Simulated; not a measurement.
The input, for the program:

```yaml
crystal:
  periodic: [false, false, false]
  atoms:
    - {symbol: B, position_ang: [0.000000, 0.000000, 0.864851]}
    - {symbol: Al, position_ang: [0.000000, 0.000000, -1.043962]}
    - {symbol: H, position_ang: [0.000000, 0.000000, 2.793851]}
    - {symbol: H, position_ang: [0.000000, 0.000000, -2.614740]}
basis:
  gaussian: {orbitals: def2-mTZVP}
magnetization: {spin_polarized: true, initial_magnetization: 2}
hamiltonian: {xc: {name: PBE0}}
correlation: {method: bccd_t, electrons: outside_noble_gas}
```

```sh
$ dft run in.yaml --threads 1 --pin off --events-out ev --progress --plain --max-ram 2393MiB
```

Log:

```
439 factors; integrals over basis functions are off by at most 1.2e-3 eV
mean field evaluation 1: about -7293.7403 eV, gradient 1.4e1 eV
mean field evaluation 2: about -7293.8104 eV, gradient 1.4e1 eV
mean field evaluation 4: about -7295.4095 eV, gradient 2.1e0 eV
mean field evaluation 8: about -7295.4709 eV, gradient 3.2e-1 eV
mean field evaluation 16: about -7295.4820 eV, gradient 3.1e-3 eV
mean field -7295.48203932 eV, -268.1040198896 hartree, gradient 6.2e-6 eV, S^2 2.067252; 0 other end points of the search recorded, 0 dependent functions left out
6 core orbitals not correlated: weight in the atoms' cores, before any rotation towards them, 1.000 or more for the frozen orbitals, at most 0.000 for the correlated occupied ones
reference -7280.17652689 eV, -267.5415526822 hartree; 5, 3 occupied and 36, 38 virtual orbitals, 439 factors
second order -3.14887116 eV of doubles, -0.17684902 eV of singles
cycle   1  -3.68596733 eV  change   -3.6e-1 eV  update   7.9e-2
cycle   2  -3.90380099 eV  change   -2.2e-1 eV  update   3.5e-2
cycle   3  -3.98550450 eV  change   -8.2e-2 eV  update   1.8e-2
cycle   4  -3.99692178 eV  change   -1.1e-2 eV  update   1.0e-2
cycle   5  -4.00556810 eV  change   -8.6e-3 eV  update   7.2e-3
cycle   6  -4.01360405 eV  change   -8.0e-3 eV  update   4.5e-3
cycle   7  -4.01380408 eV  change   -2.0e-4 eV  update   1.8e-3
cycle   8  -4.01476177 eV  change   -9.6e-4 eV  update   8.8e-4
cycle   9  -4.01501678 eV  change   -2.6e-4 eV  update   4.9e-4
cycle  10  -4.01466525 eV  change    3.5e-4 eV  update   2.3e-4
cycle  11  -4.01470140 eV  change   -3.6e-5 eV  update   1.1e-4
cycle  12  -4.01468436 eV  change    1.7e-5 eV  update   5.1e-5
cycle  13  -4.01471779 eV  change   -3.3e-5 eV  update   2.4e-5
cycle  14  -4.01470939 eV  change    8.4e-6 eV  update   1.1e-5
cycle  15  -4.01470162 eV  change    7.8e-6 eV  update   4.3e-6
cycle  16  -4.01470145 eV  change    1.7e-7 eV  update   1.6e-6
perturbative correction -0.19575686 eV, -0.0071939321 hartree
Total energy: -7284.38698520 eV, -267.6962841713 hartree
```

Ran on 1 thread of Arm Neoverse V2, shared host: 2.3 s wall, 0.17 GiB peak host memory.
